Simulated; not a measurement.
A rate constant, worked out

An elementary step of BNH$_{6}$O, closed shell (BH₃O ([BH2][OH]) + NH₃ → BNH₄ ([BH2][NH2]) + H₂O; B–O, H–N broken or loosened, B–N, O–H formed or tightened). The start structure is the complex of the reactants, bound by 0.52 eV, and the electronic barrier above it is 1.095 eV by CCSD(T) at an estimated basis limit (MP2 extrapolated from triple and quadruple zeta, plus CCSD(T) − MP2 in triple zeta). Program: an electronic-structure code. Basis: def2-TZVPP and def2-QZVPP. Cores are frozen in the correlated methods. Extrapolation: Hartree–Fock as exp(−7.88 √X), correlation as X^−2.97. Harmonic wavenumbers at PBE0-D4/def2-TZVP, in cm⁻¹:

Start: 180, 260, 350, 572, 627, 803, 879, 1036, 1069, 1136, 1185, 1249, 1293, 1644, 1658, 2414, 2449, 3473, 3591, 3602, 3934.

Saddle: 1185i, 349, 638, 648, 693, 729, 793, 843, 893, 1011, 1111, 1161, 1215, 1531, 1601, 1929, 2511, 2586, 3572, 3661, 3875.

Question: Work out the transition-state-theory rate constant at 700 K from these numbers alone (harmonic vibrations; rotation, path degeneracy and anharmonicity left out), and the Wigner tunnelling factor. Use 1 cm⁻¹ = 1.2398 × 10⁻⁴ eV and k_B = 8.617 × 10⁻⁵ eV/K.

Answer: Zero-point energies, half the sums: start 33404/2 cm⁻¹ = 2.0708 eV; saddle, real modes only, 31350/2 cm⁻¹ = 1.9435 eV.
Barrier with zero-point energy: 1.095 + 1.9435 − 2.0708 = 0.9677 eV.
k_BT = 0.06032 eV, so the barrier is 16.04 k_BT.
Vibrational partition functions from the zero-point level, ln q = −Σ ln(1 − exp(−hν/k_BT)): start 4.482, saddle 2.942.
k = (k_BT/h) exp(ln q‡ − ln q) exp(−E0/k_BT), with log₁₀(k_BT/h in s⁻¹) = 13.16: log₁₀ k = 13.16 + (-1.540 − 16.04)/2.3026 = 5.53, so k ≈ 3 × 10^(5) s⁻¹.
Wigner factor: 1 + (hν‡/k_BT)²/24 = 1 + (2.44)²/24 = 1.25. A change of 1 kcal/mol (0.043 eV) in the barrier would change k by a factor of 2.1 at this temperature.

The T1 diagnostic stays at or below 0.012.

Labels in which every atom is bracketed show which atoms are joined, not bond orders.

For scale, one of the runs: CCSD(T)/def2-TZVPP, 177 basis functions (an equivalent command: `dft run in.yaml --threads 2`). The run took 13 s on 2 CPU threads (shared host), with 1.7 GiB of host memory at its peak.
